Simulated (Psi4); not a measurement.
# [AlH4]− (SMILES [H][Al-]([H])([H])[H]) at DLPNO-CCSD(T)/def2-TZVP (density fitting, density fitting for correlation, pno convergence loose, sweep point 1)

What is the energy change on altering one bond length of [AlH4]− at DLPNO-CCSD(T)/def2-TZVP (density fitting, density fitting for correlation, pno convergence loose, sweep point 1)? 

The results are computed with Psi4 1.11.

## (1) The molecule

The species is [AlH4]− (5 atoms), meant as a singlet with charge -1. SMILES: `[H][Al-]([H])([H])[H]`. The shape comes from GFN2-xTB, which is rough for such elements, and wasn't checked as a minimum.

Bond lengths: Al1–H2 1.627 Å, Al1–H3 1.628 Å, Al1–H4 1.628 Å, Al1–H5 1.628 Å. Angles: H2–Al1–H3 109.3°, H2–Al1–H4 109.4°, H2–Al1–H5 109.6°, H3–Al1–H4 109.3°, H3–Al1–H5 109.5°, H4–Al1–H5 109.6°.

## (2) A single-point energy at DLPNO-CCSD(T)/def2-TZVP (density fitting, density fitting for correlation, pno convergence loose, sweep point 1)

Contents of input.in:

```
memory 1600 MB

molecule m {
  -1 1
  Al    -0.00274010    -0.00204090    -0.00001890
  H      0.02430188    -0.03650951     3.07471669
  H      2.89135656     0.02456644    -1.04479178
  H     -1.46247795     2.52112142    -0.98292215
  H     -1.45044039    -2.50713744    -1.04700276
  units au
  symmetry c1
}

set {
  basis def2-TZVP
  puream true
  scf_type df
  num_frozen_docc 5
  pno_convergence loose
}

e_tot, wfn = energy('dlpno-ccsd(t)', return_wfn=True)
print_variables()
```

Run with:

```bash
$ psi4 input.in input.out -n 1
```

input.out:

```text
[...]
  Running in c1 symmetry.
[...]
  Nuclear repulsion =   18.097726279675012
[...]
  Multiplicity = 1
[...]
  Nalpha       = 9
  Nbeta        = 9
[...]
    Number of basis functions: 61
[...]
   @DF-RHF iter   1:  -244.21867269723975   -6.75894e-01   2.92128e-03 ADIIS/DIIS
[...]
    Orbital Energies [Eh]
    ---------------------
    Doubly Occupied:
       1A    -58.209925     2A     -4.626121     3A     -2.941038
       4A     -2.941037     5A     -2.941029     6A     -0.356472
       7A     -0.196202     8A     -0.195952     9A     -0.195681
[...]
  @DF-RHF Final Energy:  -244.24459843151229
   => Energetics <=
    Nuclear Repulsion Energy =             18.0977262796750118
    One-Electron Energy =                -379.4777345173864660
    Two-Electron Energy =                 117.1354098061991920
    Total Energy =                       -244.2445984315122871
[...]
 Multipole Moments:
 ------------------------------------------------------------------------------------
     Multipole            Electronic (a.u.)      Nuclear  (a.u.)        Total (a.u.)
 ------------------------------------------------------------------------------------
 L = 1.  Multiply by 2.5417464519 to convert [e a0] to [Debye]
 Dipole X            :         -0.0117785            0.0061317           -0.0056468
 Dipole Y            :         -0.0085295            0.0045670           -0.0039625
 Dipole Z            :          0.0004311            0.0000338            0.0004650
 Magnitude           :                                                    0.0069141
[...]
   * WARNING: This answer will likely vary from one obtained by a energy('dlpno-mp2') call
                due to lack of a semi-canonical MP2 prescreening step in DLPNO-MP2, as well
[...]
  @LCCSD(T) iter   2:  -0.002436736926 -9.418e-07  1.181e-07        0
[...]
  "DLPNO PNO TRUNCATION ERROR"      =>      -0.000001606470
  "DLPNO SC-LMP2 PAIR ENERGY"       =>       0.000000000000
[...]
```

Run time: 3.6 s. Hardware: 1 thread of Intel Xeon 6975P-C (Granite Rapids), shared host; peak memory 0.26 GiB.

## (3) The distorted shape, same level

Contents of calc.in:

```
memory 1600 mb

molecule geom {
  -1 1
  Al     0.28680751     0.49899163     0.20938354
  H      0.31384949     0.46452303     3.28411913
  H      3.18090418     0.52559898    -0.83538934
  H     -1.17293033     3.02215395    -0.77351970
  H     -1.45044039    -2.50713744    -1.04700276
  units au
  symmetry c1
}

set {
  basis           def2-TZVP
  puream          true
  scf_type        df
  num_frozen_docc 5
  pno_convergence loose
}

e, wfn = energy("dlpno-ccsd(t)", return_wfn=True)
print_variables()
```

Run with:

```bash
$ psi4 -i calc.in -o calc.out -n 1
```

calc.out:

```text
[...]
  Running in c1 symmetry.
[...]
  Nuclear repulsion =   17.338170868356141
[...]
  Multiplicity = 1
[...]
  Nalpha       = 9
  Nbeta        = 9
[...]
    Number of basis functions: 61
[...]
   @DF-RHF iter   1:  -244.20897117255612   -7.30096e-01   2.76103e-03 DIIS/ADIIS
[...]
    Orbital Energies [Eh]
    ---------------------
    Doubly Occupied:
       1A    -58.238898     2A     -4.651473     3A     -2.966602
       4A     -2.966601     5A     -2.966076     6A     -0.354910
       7A     -0.206539     8A     -0.206276     9A     -0.173183
[...]
  @DF-RHF Final Energy:  -244.23276405954667
   => Energetics <=
    Nuclear Repulsion Energy =             17.3381708683561406
    One-Electron Energy =                -377.6807561983542882
    Two-Electron Energy =                 116.1098212704514765
    Total Energy =                       -244.2327640595466676
[...]
 Multipole Moments:
 ------------------------------------------------------------------------------------
     Multipole            Electronic (a.u.)      Nuclear  (a.u.)        Total (a.u.)
 ------------------------------------------------------------------------------------
 L = 1.  Multiply by 2.5417464519 to convert [e a0] to [Debye]
 Dipole X            :          0.3429540           -0.1234555            0.2194985
 Dipole Y            :          0.6049397           -0.2196703            0.3852693
 Dipole Z            :          0.2567643           -0.0936843            0.1630800
 Magnitude           :                                                    0.4724480
[...]
   * WARNING: This answer will likely vary from one obtained by a energy('dlpno-mp2') call
                due to lack of a semi-canonical MP2 prescreening step in DLPNO-MP2, as well
[...]
  @LCCSD(T) iter   2:  -0.002528261727 -9.603e-07  1.254e-07        0
[...]
  "DLPNO PNO TRUNCATION ERROR"      =>      -0.000001707136
  "DLPNO SC-LMP2 PAIR ENERGY"       =>       0.000000000000
[...]
```

It took 3.9 s on 1 thread of Intel Xeon 6975P-C (Granite Rapids), shared host; peak memory 0.25 GiB.

## (4) Outcome

At DLPNO-CCSD(T)/def2-TZVP (density fitting, density fitting for correlation, pno convergence loose, sweep point 1), 5 core orbitals frozen:

| quantity | value |
| --- | --- |
| first shape: total energy | -244.39414 Eh |
| first shape: HOMO energy (Hartree–Fock orbitals) | -5.32 eV |
| first shape: LUMO energy (Hartree–Fock orbitals) | 8.45 eV |
| first shape: HOMO–LUMO gap (to an unbound level, set by the basis) | 13.78 eV |
| first shape: correlation energy (5 core orbitals frozen) | -149.5 mEh |
| first shape: (T) correction | -2.44 mEh |
| first shape: T1 diagnostic | 0.011 |
| distorted shape: total energy | -244.38183 Eh |
| distorted shape: HOMO energy (Hartree–Fock orbitals) | -4.71 eV |
| distorted shape: LUMO energy (Hartree–Fock orbitals) | 8.29 eV |
| distorted shape: HOMO–LUMO gap (to an unbound level, set by the basis) | 13.00 eV |
| distorted shape: correlation energy (5 core orbitals frozen) | -149.1 mEh |
| distorted shape: (T) correction | -2.53 mEh |
| distorted shape: T1 diagnostic | 0.013 |
| energy change with the Al1–H5 bond stretched from 1.628 to 1.954 Å | 0.335 eV |

What this shows: With the Al1–H5 bond stretched from 1.628 to 1.954 Å the energy rises by 0.34 eV (7.7 kcal/mol). The first shape isn't relaxed at this level, so the change isn't measured from a minimum. The triples (first shape) make up 1.6 % of the correlation energy. The triples (distorted shape) make up 1.7 % of the correlation energy.
